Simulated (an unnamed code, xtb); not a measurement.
# Redistribution: C3H9N + C2H2S → C3H8S + C2H3N

Species: C3H9N (isopropylamine) `CC(C)N`, singlet; C2H2S (ethynethiol) `C#CS`, singlet; C3H8S (2-propanethiol) `CC(C)S`, singlet; C2H3N `C#CN`, singlet. The partners trade NH2 for SH; both sit on C, so the bond types are kept.

Shapes, held fixed at every level: PBE0-D4/def2-TZVP. Flexible molecules stand in one conformer, not always the lowest. Programs: unnamed code, xtb 6.7.1, xtb 6.7.1 later snapshot. The zero-point and thermal change to 298 K, harmonic and unscaled (PBE0-D4/def2-TZVP), is -1.2 kJ/mol.

Problem. Estimate ΔH(298 K) of this reaction.

Solution. The highest level, CCSD(T)/CBS estimate, gives ΔH(298 K) = -3.9 kJ/mol; the levels span -32.6 to -3.9. That is about zero within the method's error. The column of differences is taken from that level and isn't an error. No measured value is set beside it here. The CBS estimate extrapolates MP2 from def2-TZVPP and def2-QZVPP and adds CCSD(T) − MP2 in the triple-zeta set, cores frozen.

| level | kind | ΔH(298 K) (kJ/mol) | less CCSD(T)/CBS estimate |
| --- | --- | --- | --- |
| GFN2-xTB | semi-empirical | -32.6 | -28.7 |
| HF/def2-SVP | Hartree–Fock | -14.5 | -10.6 |
| HF/def2-TZVPP | Hartree–Fock | -8.5 | -4.6 |
| SPW92/def2-TZVPP | LDA | -14.0 | -10.1 |
| r2SCAN0-D4/def2-TZVPP | global hybrid | -10.2 | -6.3 |
| MP2/def2-SVP | perturbation theory | -9.2 | -5.3 |
| CCSD(T)/def2-SVP | coupled cluster or CI | -6.0 | -2.1 |
| CCSD(T)/CBS estimate | coupled cluster or CI | -3.9 | 0.0 |

Run times: PBE0-D4/def2-TZVP vibrational analysis in the unnamed code (4 runs, 5 to 13 atoms), 15 s to 1.7 min each on 2 to 4 threads. Some hosts were shared with other jobs. The unnamed code was a development build.
